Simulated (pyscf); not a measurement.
S=SiH–Cl + H₂ -> HS–SiH₂–Cl, an addition across a multiple bond or ene-type step (singlet surface; H–H broken, H–S, H–Si formed). Single points on ωB97X-D3(BJ)/def2-SVP structures (PySCF, gas phase). Energies in kcal/mol from the separated reactants.

Small-basis levels: PySCF, no dispersion term, spherical d functions. AM1 to PM7: differences of heats of formation from MOPAC, which are fitted to 298 K values and so differ in kind from electronic energies by zero-point and thermal terms. GFN2-xTB: tblite. Cost: rough CPU time at the saddle relative to B3LYP/6-31G*, from one job on a shared machine.

| level | barrier | reaction energy | cost |
|---|---|---|---|
| HF/STO-3G | 77.9 | -68.8 | 0.06 |
| HF/3-21G | 54.1 | -30.7 | 0.06 |
| HF/6-31G* | 40.7 | -34.8 | 0.09 |
| MP2/6-31G* | 38.1 | -23.5 | 0.1 |
| SVWN5/6-31G* | 14.2 | -32.4 | 0.9 |
| BP86/6-31G* | (withheld) | -25.1 | 1 |
| PBE/6-31G* | 23.5 | -26.5 | 1 |
| B3LYP/LANL2DZ | 42.2 | -27.9 | 0.6 |
| M06-2X/6-31G* | (withheld) | -30.1 | 2 |
| B3LYP/6-311+G** | 25.3 | -28.1 | 2 |
| GFN2-xTB | 39.0 | -25.4 | – |
| PM7 | 57.1 | +5.2 | – |
| ωB97M-D3(BJ)/def2-TZVP | (withheld) | -30.7 | – |

### Question
Some entries are withheld; supply them.

### Answer

- BP86/6-31G*, barrier: 25.5
- M06-2X/6-31G*, barrier: 28.6
- ωB97M-D3(BJ)/def2-TZVP, barrier: 22.0

Against the last row the barrier runs from -7.8 (SVWN5/6-31G*) to +55.9 kcal/mol (HF/STO-3G). ωB97M-D3(BJ)/def2-TZVP has limits of its own. At the saddle there is also a short H–Si contact that neither side keeps. This is the saddle that the search found; another between the same sides may lie lower.
